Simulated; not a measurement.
Trial structure: CH3O (intended: SMILES [CH2]O), every atom displaced at random, sigma 0.30 A.

```xyz
5

C     -0.1795    -0.1684    -0.2119
O      0.4923    -0.7896    -0.0156
H     -0.6468    -0.6732     0.0918
H     -1.0016     1.0701    -0.3702
H      1.3356     0.5611     0.5059
```
Charge 0, spin multiplicity 2.

Level of theory: frozen-core CCSD(T)/def2-TZVP, unrestricted.

After 72 energy evaluations the energy has fallen by 380.3 kcal/mol and it ends as separated CH2O + H (closest contact H4···H5 3.7 Å). Against the start: No longer counted as bonds: O2–H3 (1.15 → 2.02 Å). Newly counted as bonds: C1–H4 (1.49 → 1.11 Å). The end point (C1, close to planar): very flat minimum (lowest mode 10 cm⁻¹; its symmetry is not resolved).

Final geometry:
```xyz
5

C     -0.6937    -0.4128    -0.1926
O      0.3526    -1.0160    -0.2559
H     -1.6631    -0.9038    -0.3975
H     -0.7330     0.6598     0.0734
H      2.7372     1.6728     0.7726
```

Another start of this set ends 31.3 kcal/mol lower at this level (the intended structure, SMILES [CH2]O; C1). At the end point <S²> of the reference = 0.75. Which piece holds the spin is not read from the run. Distances between the pieces and their soft modes are only loosely converged. Bonds are judged by distance (1.2 times the sum of covalent radii, 1.32 for bridging hydrogen, 1.5 where pieces are held stiffly; atoms across a flat four-ring of two O, N, S or halogen bridges, and doubly bridged s-block atoms, are not joined).
